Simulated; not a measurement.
Input file:

```yaml
crystal:
  periodic: [false, false, false]
  atoms:
    - {symbol: B, position_ang: [0.000000, 0.000000, 0.000000]}
    - {symbol: F, position_ang: [0.000000, 0.000000, 1.806553]}
basis:
  gaussian: {orbitals: 6-31G, point_charges: [{charge: -1.00, position_ang: [4.566, 0.734, 0.225]}]}
total_charge: 1
magnetization: {spin_polarized: true, initial_magnetization: 1}
hamiltonian: {xc: {name: PBE0}, pseudopotentials: {relativity: none}}
correlation: {method: bccd_t, electrons: all, diis_vectors: 1}
scf: {lower_state_search: full}
```

```sh
$ dft run in.yaml --threads 1 --pin off --events-out ev --progress --plain --max-ram 2393MiB
```

(1) One thing in this input was set wrong on purpose, beside settings that are merely unusual. What is the gravest fault, and what does the program do?

Results:

(1) Coordinates in the wrong unit (values in bohr typed as Å, so distances are 1.89 times too long). How the run ends: converged.
```
201 factors; integrals over basis functions are off by at most 2.4e-4 eV
mean field evaluation 1: about -3355.9600 eV, gradient 6.9e1 eV
mean field evaluation 2: about -3355.9461 eV, gradient 6.9e1 eV
mean field evaluation 4: about -3370.3550 eV, gradient 2.7e1 eV
mean field evaluation 8: about -3376.4750 eV, gradient 3.2e-1 eV
mean field evaluation 16: about -3376.4583 eV, gradient 3.2e-3 eV
mean field evaluation 32: about -3375.4548 eV, gradient 8.3e0 eV
mean field evaluation 64: about -3361.2115 eV, gradient 5.8e1 eV
mean field evaluation 96: about -3375.4416 eV, gradient 1.6e0 eV
mean field evaluation 128: about -3376.4596 eV, gradient 9.8e-2 eV
mean field -3376.45833614 eV, -124.0825552075 hartree, gradient 4.5e-6 eV, S^2 0.788743; 8 other end points of the search recorded, 0 dependent functions left out
reference -3365.40354265 eV, -123.6762990400 hartree; 7, 6 occupied and 11, 12 virtual orbitals, 201 factors
second order -4.84170163 eV of doubles, -0.36776703 eV of singles
cycle   1  -4.47934603 eV  change    7.3e-1 eV  update   1.4e-1
...
cycle  33  -5.06690825 eV  change    1.1e-5 eV  update   3.4e-5
cycle  34  -5.06694160 eV  change   -3.3e-5 eV  update   3.2e-5
cycle  35  -5.06690515 eV  change    3.6e-5 eV  update   2.8e-5
cycle  36  -5.06692421 eV  change   -1.9e-5 eV  update   2.6e-5
cycle  37  -5.06691733 eV  change    6.9e-6 eV  update   2.4e-5
cycle  38  -5.06693378 eV  change   -1.6e-5 eV  update   2.2e-5
cycle  39  -5.06690804 eV  change    2.6e-5 eV  update   2.0e-5
cycle  40  -5.06692553 eV  change   -1.7e-5 eV  update   1.8e-5
cycle  41  -5.06691980 eV  change    5.7e-6 eV  update   1.6e-5
cycle  42  -5.06692754 eV  change   -7.7e-6 eV  update   1.6e-5
perturbative correction -0.21009211 eV, -0.0077207427 hartree
Total energy: -3370.68056231 eV, -123.8702259354 hartree
```

Run time: a run of the BCCD(T)/6-31G calculation behind this (2 atoms in its input) took 0.78 s of wall time on one thread of Intel Xeon 6975P-C. The host was shared, and the program was a development build.
